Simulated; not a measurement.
# Relaxing PdAu₃

Method: DFT PBE, scalar-relativistic, plane waves, PAW. Cutoff 420 eV, Γ-centred k mesh, Gaussian smearing, no spin polarisation in the final step.

The start puts PdAu₃ on the BiF3 (D0_3) structure type (Fm-3m, No. 225), with Pd in place of Bi, Au in place of F, at a guessed volume.

```yaml
crystal:
  lattice:
    - [0.00000, 3.30455, 3.30455]
    - [3.30455, 0.00000, 3.30455]
    - [3.30455, 3.30455, 0.00000]
  atoms:
    - { symbol: Pd, position: [0.00000, 0.00000, 0.00000] }
    - { symbol: Au, position: [0.50000, 0.50000, 0.50000] }
    - { symbol: Au, position: [0.25000, 0.25000, 0.25000] }
    - { symbol: Au, position: [0.75000, 0.75000, 0.75000] }
```

Cell and atoms relax at zero pressure; the relaxation can't lower the symmetry of the start. After a coarse first stage the cell is made exact in the group found at 0.06 Å.

Energies over the elements count from the elements' standard structures at the same level, with no empirical corrections.

(1) Which crystal results?

(2) What are its volume, energy, density and gap?

## Answers

(1) It keeps Fm-3m (No. 225). The result has the BiF3 (D0_3) structure. Conventional cell: a = 6.524 Å. Around Pd lie 8 Au at 2.82 Å and 6 Au at 3.26 Å; around Au on Wyckoff site b (1 atom of the primitive cell) lie 8 Au at 2.82 Å and 6 Pd at 3.26 Å; Au on Wyckoff site c (2 atoms of the primitive cell) has 4 Au at 2.82 Å, 4 Pd at 2.82 Å and 6 Au at 3.26 Å.

```xyz
4
Lattice="0.0000 3.2618 3.2618 3.2618 0.0000 3.2618 3.2618 3.2618 0.0000" Properties=species:S:1:pos:R:3 pbc="T T T"
Pd    0.0000    0.0000    0.0000
Au    3.2618    3.2618    3.2618
Au    1.6309    1.6309    1.6309
Au    4.8927    4.8927    4.8927
```

(2) The volume per atom is 17.35 Å³. The density is 16.68 g/cm³ and the energy over the elements is -0.05 eV/atom. The gap on the 12×12×12 mesh is 0 eV (a metal).

The final run used a 12×12×12 mesh on its 4-atom cell and 0.10 eV smearing. The k mesh leaves about 4 meV/atom of noise in metals. Spin–orbit coupling is left out. A structure relaxed within its symmetry needn't be a true minimum. The steps took of the order of 27 core-seconds in all.

Cost: 3 runs of about 0.46 core-minutes in all, on Intel Xeon 6975P-C (Granite Rapids) (shared hosts).